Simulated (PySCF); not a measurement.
A molecule has these computed properties:

```
Quantity                                                                                             Result
-----------------------------------------------------------------------------------------------  ----------
highest occupied level (ωB97X/def2-TZVPD, PySCF; gas phase, geometry B3LYP-D3(BJ)/def2-SVP)       -15.49 eV
highest occupied level (PBE/def2-TZVPD, PySCF; gas phase, geometry B3LYP-D3(BJ)/def2-SVP)         -12.27 eV
orbital gap (ωB97X/def2-TZVPD, PySCF; gas phase, geometry B3LYP-D3(BJ)/def2-SVP)                   10.86 eV
mean static polarisability (M06-2X/def2-TZVPD, PySCF; gas phase, geometry PBE0-D3(BJ)/def2-SVP)  53.8 bohr³
orbital gap (M06-2X/def2-TZVPD, PySCF; gas phase, geometry PBE0-D3(BJ)/def2-SVP)                    8.43 eV
mean static polarisability (ωB97X/def2-TZVPD, PySCF; gas phase, geometry B3LYP-D3(BJ)/def2-SVP)  54.9 bohr³
mean static polarisability (PBE/def2-TZVPD, PySCF; gas phase, geometry B3LYP-D3(BJ)/def2-SVP)    57.1 bohr³
highest occupied level (M06-2X/def2-TZVPD, PySCF; gas phase, geometry PBE0-D3(BJ)/def2-SVP)       -14.36 eV
orbital gap (PBE/def2-TZVPD, PySCF; gas phase, geometry B3LYP-D3(BJ)/def2-SVP)                      4.99 eV
```

Question: Which substance is it?
A) Cl2In (SMILES [Cl][In][Cl], multiplicity 2)
B) CH5O+ (SMILES C[OH2+])
C) C2H5 (SMILES [CH2]C, multiplicity 2)
D) C2H6In+ (SMILES [CH3][In+][CH3])

Answer: D, C2H6In+ (SMILES [CH3][In+][CH3]). The others differ: CH5O+ (SMILES C[OH2+]) has mean static polarisability 17.8 bohr³ (PBE/def2-TZVPD, PySCF; gas phase, geometry B3LYP-D3(BJ)/def2-TZVP) and mean static polarisability 17.3 bohr³ (ωB97X/def2-TZVPD, PySCF; gas phase, geometry B3LYP-D3(BJ)/def2-TZVP); Cl2In (SMILES [Cl][In][Cl], multiplicity 2) has mean static polarisability 76.0 bohr³ (PBE/def2-TZVPD, PySCF; gas phase, geometry B3LYP-D3(BJ)/def2-TZVP) and mean static polarisability 71.1 bohr³ (ωB97X/def2-TZVPD, PySCF; gas phase, geometry r2SCAN-D4/def2-TZVP); C2H5 (SMILES [CH2]C, multiplicity 2) has mean static polarisability 29.4 bohr³ (PBE/def2-TZVPD, PySCF; gas phase, geometry r2SCAN-D4/def2-TZVP) and mean static polarisability 27.8 bohr³ (M06-2X/def2-TZVPD, PySCF; gas phase, geometry r2SCAN-D4/def2-TZVP).
